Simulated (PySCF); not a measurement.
Level of theory: PySCF, delta-SCF UKS SCAN, pcX-2 on the ionised atom, pcseg-1 elsewhere, spin-free X2C. Geometries: PBE0-D3(BJ)/def2-SVP; isolated species, one conformer each. Values against the vacuum level.

(1) Order these sites by rising C 1s binding energy.
A. C3 in `[cH:1]1[cH:2][c:3]2[o:4][cH:5][cH:6][c:7]2[o:8]1`
B. C3 in `[H]/[N:2]=[CH:3]\[C:4]#[CH:5]`
C. C1 in `[C-:1]#[N+:2][CH:3]=[CH2:4]`
D. C2 in `[H]/[N:4]=[CH:3]/[C:2]#[CH:1]`

(2) Order these sites by rising N 1s binding energy.
A. Nitrogen in `NB(N)Br`
B. Nitrogen in `[H]/N=C/C#C`
C. Nitrogen in `C(=C)[N+]#[C-]`

## Answers

(1) D (291.21 eV), A (291.67 eV), C (292.15 eV), B (292.97 eV).

From the lowest up, the atoms are bonded to: C (triple bond) and C (291.21); O (aromatic in the SMILES) and 2 C (aromatic in the SMILES) (291.67); N (triple bond) (292.15); N (double bond), C and H (292.97).

(2) B (404.86 eV), A (405.16 eV), C (406.74 eV).

From the lowest up, the atoms are bonded to: C (double bond) and H (404.86); 2 H and B (405.16); C (triple bond) and C (406.74).

3 of these hole states are spin-contaminated (⟨S²⟩ up to 0.94, against 0.75; counted from 0.85) and less certain.

Time and hardware: 5 timed runs behind this (inputs of 7 to 12 atoms) took 7.3 to 32 s of wall time each (median 11 s), on one thread of Arm Neoverse V1 (where recorded). Some hosts were shared with other jobs, which can slow a run.
